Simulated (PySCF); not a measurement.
# C3H7N (cyclopropylamine) at r2SCAN/6-31G(d) (spherical functions)

Aim: the energy change on altering one bond length of C3H7N (cyclopropylamine) at r2SCAN/6-31G* (spherical functions), from 2 runs. The job is set up through a Python script.

The results are computed with PySCF 2.14.0.

1 further run of the same task is left out (set aside as unsound or not needed).

### Step 1. The molecule

The species is C3H7N (11 atoms), meant as a singlet with charge 0. As SMILES, `NC1CC1`. The shape is that of a PBE0-D4/def2-TZVP optimisation. This is one conformer, not always the lowest.

Bond lengths: N1–C2 1.432 Å, C2–C3 1.495 Å, C2–C4 1.495 Å, C3–C4 1.500 Å, N1–H5 1.012 Å, N1–H6 1.012 Å, C2–H7 1.090 Å, C3–H8 1.083 Å, C3–H9 1.083 Å, C4–H10 1.083 Å, C4–H11 1.083 Å. Some angles: N1–C2–C3 116.9°, N1–C2–C4 116.9°, C3–C2–C4 60.2°, C2–C3–C4 59.9°, C2–C4–C3 59.9°, N1–C2–H7 118.3°, C3–C2–H7 115.8°, C4–C2–H7 115.8°, C2–N1–H5 111.1°, C2–N1–H6 111.1°.

### Step 2. The energy at r2SCAN/6-31G(d) (spherical functions)

run.py reads:

```python
from pyscf import gto, dft

mol = gto.M(
    atom=[
    ('N', (-1.141310, 0.922600, -0.439310)),
    ('C', (0.163770, 0.489760, -0.037670)),
    ('C', (0.230400, -0.635790, 0.944540)),
    ('C', (0.595180, -0.868230, -0.491310)),
    ('H', (-1.116440, 1.351080, -1.356220)),
    ('H', (-1.514170, 1.604590, 0.209390)),
    ('H', (0.954840, 1.235920, 0.042510)),
    ('H', (1.020850, -0.627310, 1.684370)),
    ('H', (-0.717670, -1.033510, 1.283450)),
    ('H', (1.637360, -1.020160, -0.742340)),
    ('H', (-0.112810, -1.418930, -1.097410)),
],
    verbose=3,
    max_memory=1860,
    basis='6-31g*',
)

myscf = dft.RKS(mol, xc='r2scan')
myscf.grids.level = 5
myscf.conv_tol = 1e-10
myscf.kernel()
if not myscf.converged:
    myscf = myscf.newton().run(myscf.mo_coeff, myscf.mo_occ)

e_final = myscf.e_tot
print('Final energy', e_final)
```

On the command line:

```console
OMP_NUM_THREADS=1 python run.py
```

What it wrote:

```text
converged SCF energy = -173.12436319838
Final energy -173.12436319837963
```

Run time: 31 s. Hardware: 1 thread of Arm Neoverse V1, shared host; peak memory 0.4 GiB.

### Step 3. The distorted shape

input.py reads:

```python
from pyscf import gto, dft

mol = gto.Mole()
mol.atom = '''
N     -1.259998     0.810650    -0.451340
C      0.045082     0.377810    -0.049700
C      0.111712    -0.747740     0.932510
C      0.476492    -0.980180    -0.503340
H     -1.235128     1.239130    -1.368250
H     -1.632858     1.492640     0.197360
H      0.954840     1.235920     0.042510
H      0.902162    -0.739260     1.672340
H     -0.836358    -1.145460     1.271420
H      1.518672    -1.132110    -0.754370
H     -0.231498    -1.530880    -1.109440
'''
mol.basis = '6-31g*'
mol.max_memory = 1860
mol.verbose = 3
mol.charge = 0
mol.build()

calc0 = dft.RKS(mol, xc='r2scan')
calc0.grids.level = 5
calc0.conv_tol = 1e-10
calc0.kernel()
if not calc0.converged:
    calc0 = calc0.newton().run(calc0.mo_coeff, calc0.mo_occ)

energy = calc0.e_tot
print('Final energy', energy)
```

On the command line:

```console
OMP_NUM_THREADS=1 python input.py
```

What it wrote:

```text
converged SCF energy = -173.113958557949
Final energy -173.11395855794945
```

It took 31 s on 1 thread of Arm Neoverse V1, shared host; peak memory 0.4 GiB.

### Step 4. Summary of results

At r2SCAN/6-31G* (spherical functions):

| quantity | value |
| --- | --- |
| first shape: total energy | -173.12436 Eh |
| first shape: dipole moment | 1.35 D |
| first shape: HOMO energy | -5.35 eV |
| first shape: LUMO energy | 2.48 eV |
| first shape: HOMO–LUMO gap | 7.83 eV |
| distorted shape: total energy | -173.11396 Eh |
| distorted shape: dipole moment | 1.13 D |
| distorted shape: HOMO energy | -5.41 eV |
| distorted shape: LUMO energy | 1.96 eV |
| distorted shape: HOMO–LUMO gap | 7.37 eV |
| energy change with the C2–H7 bond stretched from 1.090 to 1.254 Å | 0.283 eV |

What this shows: With the C2–H7 bond stretched from 1.090 to 1.254 Å the energy rises by 0.28 eV (27.3 kJ/mol). The first shape isn't relaxed at this level, so the change isn't measured from a minimum. Mulliken charges (first shape) run from -0.77 on N1 to +0.32 on H5; they depend strongly on the basis. Mulliken charges (distorted shape) run from -0.76 on N1 to +0.33 on H5.
